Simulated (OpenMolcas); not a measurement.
# CS (carbon monosulfide): a chain of runs

Wanted: a series of 9 runs (HF/cc-pVTZ, CASSCF(10,8)/cc-pVTZ, CASPT2(10,8)/cc-pVTZ, CASPT2[IPEA 0](10,8)/cc-pVTZ, SC-NEVPT2(10,8)/cc-pVTZ, PC-NEVPT2(10,8)/cc-pVTZ, MC-PDFT[tPBE](10,8)/cc-pVTZ, MC-PDFT[ftPBE](10,8)/cc-pVTZ, and more) of CS (carbon monosulfide). 

The calculation is run with OpenMolcas 26.06.

## 1. The molecule

The species is CS (2 atoms), meant as a singlet with charge 0. As SMILES, `[C-]#[S+]`. The bond length is the measured one.

Bond lengths: C1–S2 1.535 Å.

## 2. A single-point energy at HF/cc-pVTZ (run 1)

Input file input.xyz:

```xyz
2

C      0.000000     0.000000     0.000000
S      0.000000     0.000000     1.534941
```

Input file step1.inp:

```
&GATEWAY
  BasLib=$CurrDir
  Coord=input.xyz
  Basis=cc-pVTZ
  Group=NoSym

&SEWARD

&SCF
  PrOrbitals=1 1
```

The basis set cc-pVTZ is read from a file made from the Basis Set Exchange's data (not shown).

Started as:

```
$ export MOLCAS_MEM=1860
$ pymolcas step1.inp > step1.log
```

Output:

```text
--- Start Module: gateway ---
[...]
--- Stop Module: gateway /rc=_RC_ALL_IS_WELL_ ---
--- Start Module: seward ---
[...]
      Basis functions           64
--- Stop Module: seward /rc=_RC_ALL_IS_WELL_ ---
--- Start Module: scf ---
[...]
       Convergence after  11 Iterations
[...]
::    Total SCF energy                               -435.3526871628
[...]
      Total spin, S                                     0.0000000000
[...]
      Total electronic charge=   22.000000
      Total            charge=   -0.000000
[...]
      Dipole Moment (debye):
      Origin of the operator (angstrom)=    0.0000    0.0000    1.1161
                   X=  9.1691E-16               Y=  4.7824E-16               Z=  1.5583E+00           Total=  1.5583E+00
      Quadrupole Moment (debye*angstrom):
[...]
--- Stop Module: scf /rc=_RC_ALL_IS_WELL_ ---
[...]
```

Run time: 2.3 s. Hardware: 1 thread of Arm Neoverse V1, shared host; peak memory 0.4 GiB.

## 3. The energy at CASSCF(10,8)/cc-pVTZ (run 2)

input.xyz is that of step 2.

Input file step2.inp:

```
&GATEWAY
BASLIB
$CurrDir
COORD
input.xyz
BASIS
cc-pVTZ
GROUP
NoSym
&SEWARD
&RASSCF
FILEORB
$CurrDir/step1.ScfOrb
SPIN
1
NACTEL
10 0 0
INACTIVE
6
RAS2
8
ORBLISTING
Nothing
```

The basis set cc-pVTZ is read from a file made from the Basis Set Exchange's data (not shown).

Started as:

```
$ export MOLCAS_MEM=1860
$ pymolcas step2.inp > step2.log
```

Output:

```text
--- Start Module: gateway ---
[...]
--- Stop Module: gateway /rc=_RC_ALL_IS_WELL_ ---
--- Start Module: seward ---
[...]
      Basis functions           64
--- Stop Module: seward /rc=_RC_ALL_IS_WELL_ ---
--- Start Module: rasscf ---
[...]
      Number of active orbitals                  8
[...]
      Spin quantum number                      0.0
[...]
      Active orbitals                            8
[...]
      Number of CSFs                          1176
[...]
      Number of root(s) required                 1
[...]
 ###    WARNING: Large orbital rotation.                                     ###
 ###############################################################################
      Molecular orbital  14 of symmetry 1 MO space 2  weight is    0.351428
[...]
      Convergence after 14 iterations
[...]
      printout of CI-coefficients larger than  0.05 for root  1
      energy=    -435.457455
      conf/sym  11111111     Coeff  Weight
             1  22222000   0.95734 0.91651
             6  22220020  -0.11272 0.01271
            14  222udud0  -0.10345 0.01070
            15  222uudd0   0.08789 0.00772
            43  22u2d0ud   0.05656 0.00320
            45  22u2u0dd   0.07099 0.00504
[...]
      Natural orbitals and occupation numbers for root  1
      sym 1:   1.995935   1.977527   1.971317   1.940047   1.940047   0.072063   0.072063   0.031003
      ************************************************************************************************************************
      *                                                    Final results                                                     *
[...]
::    RASSCF root number  1 Total energy:   -435.45745519
[...]
      Total electronic charge=   22.000000
      Total            charge=   -0.000000
[...]
      Dipole Moment (debye):
      Origin of the operator (angstrom)=    0.0000    0.0000    1.1161
                   X= -2.1426E-11               Y= -4.8688E-11               Z=  2.0034E+00           Total=  2.0034E+00
      Quadrupole Moment (debye*angstrom):
[...]
--- Stop Module: rasscf /rc=_RC_ALL_IS_WELL_ ---
[...]
```

Wall time 3.9 s (1 thread of Arm Neoverse V1, shared host); peak memory 0.4 GiB.

Runs 3 to 4 aren't shown in full; the table further down has their settings and results.

## 4. A single-point energy at SC-NEVPT2(10,8)/cc-pVTZ (run 5)

input.xyz is that of step 3.

Input file step5.inp:

```
>>> EXPORT MOLCAS_PRINT=2
&GATEWAY
BasLib = $CurrDir
Coord = input.xyz
Basis = cc-pVTZ
Group = NoSym
&SEWARD
&RASSCF
FileOrb = $CurrDir/step2.RasOrb
Spin = 1
Nactel = 10 0 0
Inactive = 6
Ras2 = 8
OrbListing = Nothing
&CASPT2
SC-NEVPT2
Frozen = 6
```

The basis set cc-pVTZ is read from a file made from the Basis Set Exchange's data (not shown).

Started as:

```
$ export MOLCAS_MEM=1860
$ pymolcas step5.inp > step5.log
```

Output:

```text
--- Start Module: gateway ---
[...]
--- Stop Module: gateway /rc=_RC_ALL_IS_WELL_ ---
[...]
      Basis functions           64
[...]
--- Start Module: rasscf ---
[...]
      Number of active orbitals                  8
[...]
      Spin quantum number                      0.0
[...]
      Active orbitals                            8
[...]
      Number of CSFs                          1176
[...]
      Number of root(s) required                 1
[...]
      Convergence after  6 iterations
[...]
      printout of CI-coefficients larger than  0.05 for root  1
      energy=    -435.457455
      conf/sym  11111111     Coeff  Weight
             1  22222000   0.95734 0.91650
             6  22220020  -0.11289 0.01275
            14  222udud0  -0.10380 0.01078
            15  222uudd0   0.08789 0.00772
            43  22u2d0ud   0.05661 0.00320
            45  22u2u0dd   0.07106 0.00505
[...]
      Natural orbitals and occupation numbers for root  1
      sym 1:   1.995935   1.977517   1.971316   1.940047   1.940047   0.072066   0.072066   0.031006
      ************************************************************************************************************************
      *                                                    Final results                                                     *
[...]
::    RASSCF root number  1 Total energy:   -435.45745519
[...]
      Total electronic charge=   22.000000
      Total            charge=   -0.000000
[...]
      Dipole Moment (debye):
      Origin of the operator (angstrom)=    0.0000    0.0000    1.1161
                   X= -3.1068E-13               Y=  1.8869E-14               Z=  2.0032E+00           Total=  2.0032E+00
      Quadrupole Moment (debye*angstrom):
[...]
--- Stop Module: rasscf /rc=_RC_ALL_IS_WELL_ ---
[...]
--- Start Module: caspt2 ---
[...]
 ###    WARNING: User changed nr of frozen orbitals.                         ###
 ###############################################################################
[...]
      E2 (Variational):          -0.1929240543
[...]
      E2 (Variational):          -0.1891853552
      Total energy:            -435.6466405456
[...]
      Reference weight:           0.93936
[...]
::    SC-NEVPT2 Root  1     Total energy:   -435.64664055
[...]
--- Stop Module: caspt2 /rc=_RC_ALL_IS_WELL_ ---
[...]
```

Wall time 4.2 s (1 thread of Arm Neoverse V1, shared host); peak memory 0.4 GiB.

Runs 6 to 8 aren't shown in full; the table further down has their settings and results.

## 5. The energy at MRCI(10,8)/cc-pVTZ (run 9)

input.xyz is that of step 4.

Input file step9.inp:

```
* CS MRCI
>>> EXPORT MOLCAS_PRINT=2
&GATEWAY
BasLib=$CurrDir
Coord=input.xyz
Basis=cc-pVTZ
Group=NoSym
&SEWARD
&RASSCF
FileOrb=$CurrDir/step2.RasOrb
Spin=1
Nactel=10 0 0
Inactive=6
Ras2=8
OrbListing=Nothing
&MOTRA
LumOrb
Frozen=6
&GUGA
Electrons=10
Spin=1
Inactive=0
Active=8
CIAll=1
&MRCI
SDCI
```

Started as:

```
$ export MOLCAS_MEM=1860
$ pymolcas step9.inp > step9.log
```

Output:

```text
--- Start Module: gateway ---

                                              &GATEWAY

                       available to each process: 1.9 GB of memory, 1 thread

 Basis Set     1 Label: C.CC-PVTZ
 Basis set is read from library:.
 basistype.tbl is not found

 Basis Set     2 Label: S.CC-PVTZ
 Basis set is read from library:.
 basistype.tbl is not found

++    Symmetry information:
      ---------------------

                    Character Table for C1

                             E
                    a        1  x, y, xy, Rz, z, xz, Ry, yz, Rx, I
--

++    Basis set information:
      ----------------------

      Basis set label: C.CC-PVTZ.........

      Electronic valence basis set:
      ------------------
      Associated Effective Charge   6.000000 au
      Associated Actual Charge      6.000000 au
      Nuclear Model: Point charge

      Shell  nPrim  nBasis  Cartesian Spherical Contaminant
         s      10       4        X
         p       5       3        X
         d       2       2                 X
         f       1       1                 X

[... 156 lines left out ...]
      Convergence after  6 iterations
[... 11 lines left out ...]
      energy=    -435.457455
[... 11 lines left out ...]
      *                                                    Final results                                                     *
[... 16 lines left out ...]
      Final state energy(ies):
[... 32 lines left out ...]
      Dipole Moment (debye):
[... 24 lines left out ...]
      *** WARNING: Default frozen orbitals is overwritten by user input.
[... 1316 lines left out ...]
      ENERGY CONVERGENCE THRESHOLD  1.00E-08
[... 1310 lines left out ...]
       1155       33311022
       1156       33311202
       1157       33311220
       1158       33312003
       1159       33312012
       1160       33312030
       1161       33312102
       1162       33312120
       1163       33312300
       1164       33313002
       1165       33313020
       1166       33313200
       1167       33330003
       1168       33330012
       1169       33330030
       1170       33330102
       1171       33330120
       1172       33330300
       1173       33331002
       1174       33331020
       1175       33331200
       1176       33333000

       REAL CONFIGURATIONS:

                     REFERENCE     1176
                 OTHER VALENCE        0
       DOUBLET COUPLED SINGLES   117600
       TRIPLET COUPLED DOUBLES  2881200
       SINGLET COUPLED DOUBLES  2249100
                        TOTAL  5249076
 READIN Error: Too many references.
  actual, allowed:  1176  1000
--- Stop Module: mrci /rc=_RC_INPUT_ERROR_ ---

.####################.
.# User input error #.
.####################.

    Timing: Wall=3.73 User=2.93 System=0.77
```

Run time: 4.2 s. Hardware: 1 thread of Arm Neoverse V1, shared host; peak memory 0.4 GiB.

The job stopped with an error part of the way.

## 6. Overview of the runs

| run | level | active rule | inactive | energy (Eh) | dipole moment (D) of the reference | wall time |
| --- | --- | --- | --- | --- | --- | --- |
| 1 | HF/cc-pVTZ | – | – | -435.352687 | 1.56 | 2.3 s |
| 2 | CASSCF(10,8)/cc-pVTZ | full valence | 6 | -435.457455 | 2.00 | 3.9 s |
| 3 | CASPT2(10,8)/cc-pVTZ | full valence | 6 | -435.663190 | 2.00 | 3.9 s |
| 4 | CASPT2[IPEA 0](10,8)/cc-pVTZ | full valence | 6 | -435.665412 | 2.00 | 3.9 s |
| 5 | SC-NEVPT2(10,8)/cc-pVTZ | full valence | 6 | -435.646641 | 2.00 | 4.2 s |
| 6 | PC-NEVPT2(10,8)/cc-pVTZ | full valence | 6 | -435.650379 | 2.00 | 4.2 s |
| 7 | MC-PDFT[tPBE](10,8)/cc-pVTZ | full valence | 6 | -435.994688 | 2.00 | 3.3 s |
| 8 | MC-PDFT[ftPBE](10,8)/cc-pVTZ | full valence | 6 | -436.086694 | 2.00 | 3.6 s |
| 9 | MRCI(10,8)/cc-pVTZ | full valence | 6 | refused | – | 4.2 s |

## 7. Summary of results

| quantity | value |
| --- | --- |
| run 8, MC-PDFT[ftPBE](10,8)/cc-pVTZ: total energy | -436.08669 Eh |
| run 8, MC-PDFT[ftPBE](10,8)/cc-pVTZ: dipole moment (CASSCF density) | 2.00 D |

In words: Below the HF energy at the same shape and in the same basis (cc-pVTZ): CASSCF(10,8) -104.8 mEh; CASPT2(10,8) -310.5 mEh; CASPT2[IPEA 0](10,8) -312.7 mEh; SC-NEVPT2(10,8) -294.0 mEh; PC-NEVPT2(10,8) -297.7 mEh. Active-space methods hold only the correlation inside their space unless a perturbation or CI step follows. All runs together took 34 s, the longest 4.2 s. 1 of the 9 runs did not end normally.
